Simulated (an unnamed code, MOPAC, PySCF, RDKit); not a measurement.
Noncovalent pair: H2O (SMILES O) (first 3 atoms) with CH4O (SMILES CO); geometry from B3LYP-D3(BJ)/def2-TZVP, rigid monomers moved along the line of their centres of mass till H3···O5 is 2.18 Å.
(charge 0, multiplicity 1):
```xyz
9

O     -0.1137     0.0485    -0.3098
H      0.6602    -0.1621    -0.8404
H      0.0978    -0.2565     0.5888
C      0.2521     0.7651     3.3313
O      0.3851    -0.5242     2.7284
H     -0.7354     1.1963     3.1480
H      1.0007     1.4037     2.8674
H      0.4400     0.7214     4.4075
H     -0.2809    -1.1137     3.0970
```

Monomers are frozen at their geometry in the pair; levels with a basis set take the counterpoise correction.

Correlated levels freeze the cores. CBS(a, b) extrapolates the correlation energy as X⁻³ and adds the Hartree–Fock energy of set b. The state that PM3 reach isn't checked.

Codes used: unnamed code (Gaussian basis) for Hartree–Fock, density functionals and correlated methods; MOPAC for PM3 (differences of heats of formation); PySCF for the dispersion terms; RDKit for the force fields. Values without a source in brackets are computed.

```csv
level,interaction energy (meV)
MMFF94,-200.9
PM3,-64.0
B3LYP/def2-TZVPPD,(withheld)
B3LYP-D4/def2-TZVPPD,-222.3
PBE0/def2-TZVPPD,-203.6
wB97X-V/def2-TZVPPD,-220.4
MP2/aug-cc-pVTZ,-214.1
SCS-MP2/aug-cc-pVTZ,-197.6
"MP2/CBS(aug-cc-pVDZ, aug-cc-pVTZ) + ΔCCSD(T)/aug-cc-pVDZ",-217.0
```

Q: Complete the blanks.

A: 
- B3LYP/def2-TZVPPD, interaction energy (meV): -188.5

The unnamed code is a first-principles code.
